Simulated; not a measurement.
CHF₃O, SMILES `OC(F)(F)F` from Hartree–Fock to CCSD(T)

```xyz
6

O     0.8447   -0.0781   -0.6857
C    -0.1718   -0.1638    0.1842
F     0.0132    0.6141    1.2594
F    -0.2765   -1.4167    0.5844
F    -1.3382    0.2098   -0.3594
H     0.9286    0.8348   -0.9829
```

Charge 0, multiplicity 1. The geometry is a stationary point of PBE0-D4/def2-TZVP. It is one conformer, not always the lowest. Frozen core, restricted reference. CBS rows extrapolate triple and quadruple zeta; past MP2 they add the triple-zeta difference.

```tsv
basis	HF (Eh)	MP2 corr.	CCSD corr.	(T)	CCSD(T) total
def2-SVP	-411.32489	-0.86242	-0.87630	-0.01697	-412.21816
def2-TZVPP	-411.83765	-1.13614	-1.14051	-0.03634	-413.01450
def2-QZVPP	-411.85552	-1.23911	–	–	–
CBS(def2)	-411.85798	-1.31539	-1.31977	as TZ	-413.21409
```

Wall-clock times of runs on this molecule (6 atoms): PBE0-D4/def2-SVP single point, 0.7 s; PBE0-D4/def2-TZVP vibrational analysis, 60 s. They ran on 2 threads (processor not recorded). The program was a development build.
